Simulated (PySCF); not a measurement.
# U-wB97X/aug-cc-pVTZ run of OH (SMILES [OH])

What is the vertical electron affinity of OH at U-wB97X/aug-cc-pVTZ? Input form: a Python script.

Program for the calculation: PySCF 2.14.0.

2 further runs of the same task are left out: 2 set aside as unsound or not needed.

**1. The structure to begin with**

OH has 2 atoms, charge 0, and is taken as a doublet. SMILES: `[OH]`. Geometry: relaxed at PBE0-D4/def2-TZVP.

Bond lengths: O1–H2 0.973 Å.

**2. A single-point energy at U-wB97X/aug-cc-pVTZ**

The input, calc.py:

```python
from pyscf import gto, dft

system = gto.Mole()
system.atom = [
    ('O', (0.415880, -0.133150, 0.214550)),
    ('H', (-0.415880, 0.133150, -0.214550)),
]
system.max_memory = 1860
system.spin = 1
system.basis = 'aug-cc-pvtz'
system.verbose = 3
system.build()

mf = dft.UKS(system, xc='wb97x')
mf.grids.level = 5
mf.conv_tol = 1e-10
mf.kernel()
if not mf.converged:
    mf = mf.newton().run(mf.mo_coeff, mf.mo_occ)

e_final = mf.e_tot
print(f'total energy: {e_final:.8f} hartree')
```

The run is started by

```bash
$ OMP_NUM_THREADS=1 python calc.py
```

The log of the run:

```text
WARN: HOMO -0.424179956118936 >= LUMO -0.424179956118937

converged SCF energy = -75.7445969261834  <S^2> = 0.75299508  2S+1 = 2.0029928
total energy: -75.74459693 hartree
```

Run time: 5.7 s. Hardware: 1 thread of Arm Neoverse V2, shared host; peak memory 0.32 GiB.

**3. The singlet anion, same level**

The input, geometry.xyz:

```xyz
2

O      0.415880    -0.133150     0.214550
H     -0.415880     0.133150    -0.214550
```

The input, job.py:

```python
from pyscf import gto, dft

mol = gto.Mole()
mol.atom = 'geometry.xyz'
mol.spin = 0
mol.charge = -1
mol.verbose = 3
mol.basis = 'aug-cc-pvtz'
mol.max_memory = 1860
mol.build()

myscf = dft.RKS(mol, xc='wb97x')
myscf.grids.level = 5
myscf.conv_tol = 1e-10
myscf.kernel()
if not myscf.converged:
    myscf = myscf.newton().run(myscf.mo_coeff, myscf.mo_occ)

e_tot = myscf.e_tot
print('E(%s) = %.9f' % ('WB97X', e_tot))
```

The run is started by

```bash
$ OMP_NUM_THREADS=1 python job.py
```

The log of the run:

```text
converged SCF energy = -75.8081779786224
E(WB97X) = -75.808177979
```

Run time: 3.9 s. Hardware: 1 thread of Arm Neoverse V2, shared host; peak memory 0.31 GiB.

**4. Results**

At U-wB97X/aug-cc-pVTZ:

```
                                                            quantity         value
                                            doublet OH: total energy  -75.74460 Eh
                                           doublet OH: dipole moment        1.67 D
                      doublet OH: HOMO energy (highest over α and β)     -11.85 eV
                       doublet OH: LUMO energy (lowest over α and β)      -1.94 eV
                                                    doublet OH: ⟨S²⟩         0.753
                                         singlet anion: total energy  -75.80818 Eh
                                          singlet anion: HOMO energy      -1.78 eV
                                          singlet anion: LUMO energy       5.05 eV
singlet anion: HOMO–LUMO gap (to an unbound level, set by the basis)       6.83 eV
                   vertical electron affinity (to the singlet anion)      1.730 eV
```

At fixed nuclei the extra electron is bound by 1.73 eV (167 kJ/mol).
